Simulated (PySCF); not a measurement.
One of the candidates below gave these computed data.

All candidates are C4H8S.

* 1H NMR: chemical shifts (computed TMS as zero) by class: 2.85 (4 H), 1.77 (4 H) ppm [GIAO PBE0/pcSseg-1]
* NMR, other nuclei: isotropic shieldings of nuclei other than C and H, by class: 526 (1 S) ppm [GIAO PBE0/pcSseg-1]
* Dipole: 2.24 D [wB97X-D/def2-SVPD]
* 13C NMR: chemical shifts (computed TMS as zero) by class: 36.8 (2 C), 34.3 (2 C) ppm [GIAO PBE0/pcSseg-1]
* Triplet: lowest triplet excitation (Tamm–Dancoff): 4.85 eV [TDA wB97X-D/def2-SVPD]
* Polarisability: 65.3 au [wB97X-D/def2-SVPD]
* UV, first state: lowest singlet excitation: 5.25 eV (236 nm, f = 0.000) [TDDFT wB97X-D/def2-SVPD]
* Rotational structure: rotational constants A, B, C: 6.090, 4.394, 2.824 GHz [GFN2-xTB]

The electronic properties come from PySCF, for the isolated species, density fitting. Levels stand in brackets. The structure is a single GFN2-xTB conformer in the gas phase; no vibrational or solvent corrections. NMR classes are plain means over equivalent atoms (diastereotopic ones count apart unless rotation or inversion swaps them), as if these changed places fast.

**Question.** Which candidate is it?
A. `CCC(C)=S`
B. `C/C=C/SC`
C. `C1CCSC1`

**Answer.** C. It is `C1CCSC1`. Numbering: `[CH2:1]1[CH2:2][CH2:3][S:4][CH2:5]1`. Its formula, C4H8S, gives 1 degree of unsaturation: 1 ring and 0 π bonds in the structure found. 4 carbons fall into 2 classes; from least to most shielded: ring sp3 carbon bound to sulfur [C3/C5] (36.8 ppm, 2 C), ring CH2 carbon [C1/C2] (34.3 ppm, 2 C). Hydrogen classes from least to most shielded: 4 H on 2 like atoms (sp3 carbon bound to sulfur), C3/C5 (2.85 ppm), 4 H on 2 ring CH2 carbons, C1/C2 (1.77 ppm, a mean of values up to 0.6 ppm apart in this geometry). The other shieldings belong to: 526 ppm, sulfide sulfur [S4]. The optimised geometry has point group C2 and is an asymmetric top.

The others, at the same levels:
- `CCC(C)=S` fails: it has 4 carbon classes against 2; its computed 13C shifts are 276.5 (1 C), 47.2 (1 C), 44.2 (1 C), 16.3 (1 C) ppm, 1H shifts are 3.08 (3 H), 2.92 (2 H), 1.33 (3 H) ppm and rotational constant A is 4.944 GHz (against 6.090 GHz).
- `C/C=C/SC` fails: it has 4 carbon classes against 2; its computed 13C shifts are 133.9 (1 C), 122.0 (1 C), 22.7 (1 C), 17.7 (1 C) ppm, 1H shifts are 6.09 (1 H), 5.05 (1 H), 2.13 (3 H), 1.97 (3 H) ppm and rotational constant A is 9.772 GHz (against 6.090 GHz).

Each candidate is one conformer, not necessarily the lowest. The conformers computed, where there is a choice (atom-mapped SMILES and torsion angles):
- `[CH3:1][CH2:2][C:3]([CH3:4])=[S:5]`: C1–C2–C3–C4 -176°
- `[CH3:1]/[CH:2]=[CH:3]/[S:4][CH3:5]`: C2–C3–S4–C5 0°

Timing: 6 timed runs behind this (inputs of 13 atoms) took 8.7 to 22 s of wall time each (median 15 s), on one thread (processor not recorded). For example: PBE0/pcSseg-1 NMR shielding (3 runs), 8.7 to 9.9 s each; TDDFT wB97X-D/def2-SVPD, 21 s. Each time covers all that its run computed.
